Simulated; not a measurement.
Reaction: OF2 (SMILES FOF) → F (doublet) + OF (SMILES [O]F, doublet) (the F-O bond breaks)
Each species at its own B3LYP-D3(BJ)/def2-TZVP minimum.

Property: bond dissociation energy (0 K, harmonic B3LYP-D3(BJ) zero-point energies), in kcal/mol. UHF or UKS for unpaired electrons; spin-orbit terms are left out. CBS(X,Y): correlation extrapolated as X^-3, Hartree-Fock from the larger set (Q,5: extrapolated as (X+1)exp(-9√X)). A bracket is a step between two methods taken in the basis named. The functionals are non-relativistic, so their differences from the coupled-cluster value include any scalar relativity. Double hybrids freeze cores in their MP2 part. 'core' is core correlation in cc-pwCVTZ, 'X2C' scalar relativity in cc-pVTZ-DK, both at CCSD(T). The restricted determinant of F2O (FOF, singlet) is unstable towards broken spin symmetry in at least one set run.

CCSD(T)/CBS(cc-pVQZ,cc-pV5Z) + [CCSDT(Q) - CCSD(T)]/cc-pVTZ + core + X2C gives 39.2 kcal/mol.

Task: What does PBE/def2-TZVPD give here, and how do the other levels compare?

Result: PBE gives 49.5 kcal/mol, 10.3 kcal/mol above it. Differences of the others: B3LYP/def2-TZVPD -3.1; PBE0/def2-TZVPD -3.8; wB97M-V/def2-TZVPD -1.2; B2PLYP/def2-TZVPD -3.2; CCSD(T)/CBS(cc-pVQZ,cc-pV5Z) + core + X2C -0.1 kcal/mol.
